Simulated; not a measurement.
**C4H7F: vertical spin-state energies**

Which spin state of C4H7F lies lowest at this geometry? Wanted for C4H7F: vertical spin-state energies. SMILES: FCC1CC1.

All numbers are computed with an electronic-structure code, driven from Python. Level of theory: r2SCAN0/cc-pVDZ.

## 1. Starting point

Bond lengths: F1–C2 1.360 Å, C2–C3 1.493 Å, C3–C4 1.507 Å, C3–C5 1.507 Å, C4–C5 1.505 Å, C2–H6 1.094 Å, C2–H7 1.093 Å, C3–H8 1.084 Å, C4–H9 1.084 Å, C4–H10 1.085 Å, C5–H11 1.085 Å, C5–H12 1.084 Å. Angles (14 of 24 angles, heavy atoms first): F1–C2–C3 110.1°, C2–C3–C4 120.9°, C2–C3–C5 120.9°, C4–C3–C5 59.9°, C3–C4–C5 60.0°, C3–C5–C4 60.1°, F1–C2–H6 108.0°, F1–C2–H7 108.0°, C3–C2–H6 110.8°, C3–C2–H7 110.8°, C2–C3–H8 111.3°, C4–C3–H8 117.6°, C5–C3–H8 117.6°, C3–C4–H9 118.1°.

No structure file is read: the coordinates are typed or built in the script.

## 2. The code

spin.py reads:

```python
"""Vertical spin-state energies of C4H7F."""

import dft as az

GEOMETRY = """
F     1.40420   -1.35050   -0.35370
C     1.40270   -0.22030    0.40340
C     0.06950    0.44730    0.32720
C    -1.19890   -0.36250    0.23900
C    -0.73190    0.43430   -0.94950
H     1.63660   -0.50300    1.43360
H     2.18910    0.43990    0.02730
H     0.04740    1.35130    0.92470
H    -2.06910   -0.00750    0.77870
H    -1.12100   -1.44310    0.18230
H    -0.34190   -0.11350   -1.80070
H    -1.28680    1.32740   -1.21220
"""

system = az.Crystal.molecule()
for line in GEOMETRY.strip().splitlines():
    symbol, *xyz = line.split()
    system = system.atom(symbol, [float(v) for v in xyz])

calculation = (
    system.calculation()
    .basis(gaussian="cc-pVDZ")
    .functional("R2SCAN0")
)
found = {}
for unpaired in [0, 2]:
    report = calculation.spin("collinear", total=unpaired).run(threads=1, backend="cpu").report
    s = unpaired / 2
    found[unpaired] = report["free_energy_ev"]
    print(f"2S+1 = {unpaired + 1}: E = {found[unpaired]:.5f} eV, <S^2> = {abs(report['mean_field']['state']['spin_squared']):.3f} (pure state {s * (s + 1):.2f})")
lowest = min(found, key=found.get)
for unpaired, e in found.items():
    print(f"multiplicity {unpaired + 1}: {23.060548 * (e - found[lowest]):.1f} kcal/mol above the lowest")
```

## 3. The input behind the calls

The package turns the script's settings into the engine's input (first run):

```yaml
crystal:
  periodic: [false, false, false]
  atoms:
    - { symbol: F, position_ang: [1.4042, -1.3505, -0.3537] }
    - { symbol: C, position_ang: [1.4027, -0.2203, 0.4034] }
    - { symbol: C, position_ang: [0.0695, 0.4473, 0.3272] }
    - { symbol: C, position_ang: [-1.1989, -0.3625, 0.239] }
    - { symbol: C, position_ang: [-0.7319, 0.4343, -0.9495] }
    - { symbol: H, position_ang: [1.6366, -0.503, 1.4336] }
    - { symbol: H, position_ang: [2.1891, 0.4399, 0.0273] }
    - { symbol: H, position_ang: [0.0474, 1.3513, 0.9247] }
    - { symbol: H, position_ang: [-2.0691, -0.0075, 0.7787] }
    - { symbol: H, position_ang: [-1.121, -1.4431, 0.1823] }
    - { symbol: H, position_ang: [-0.3419, -0.1135, -1.8007] }
    - { symbol: H, position_ang: [-1.2868, 1.3274, -1.2122] }
basis:
  gaussian:
    orbitals: cc-pVDZ
hamiltonian:
  xc: r2scan0
magnetization:
  spin_polarized: true
  initial_magnetization: 0.0
```

## 4. Running it

Command:

```sh
$ python spin.py
```

What it wrote:

```text
2S+1 = 1: E = -6974.04634 eV, <S^2> = 0.000 (pure state 0.00)
2S+1 = 3: E = -6965.72233 eV, <S^2> = 2.006 (pure state 2.00)
multiplicity 1: 0.0 kcal/mol above the lowest
multiplicity 3: 192.0 kcal/mol above the lowest
```

Wall time 58 s (1 thread of Arm Neoverse V2, shared host); peak memory 0.4 GiB.

## 5. What changed from run to run

The engine's inputs for the other runs:

Run 2, against run 1:

```diff
@@ -23 +23 @@
-  initial_magnetization: 0.0
+  initial_magnetization: 2.0
```

## 6. The engine's runs

One row for each of the 2 runs:

```tsv
run	2S+1	energy from run 1 (eV)	<S²>	SCF cycles	CPU time (s)
1	1	0.0000	0.00	17	8.6
2	3	8.3240	2.01	82	49
```

## 7. Outcome

```
        quantity             value
   runs compared                 2
          lowest  run 1 (2S+1 = 1)
next above it by          8.324 eV
```

In order: multiplicity 1 (+0.00 eV) and multiplicity 3 (+8.32 eV), all at the one geometry. The geometry is a force-field or estimated start, not a minimum of this method, and the basis set is short of its limit. All parts are taken at fixed geometry, without zero-point energy.
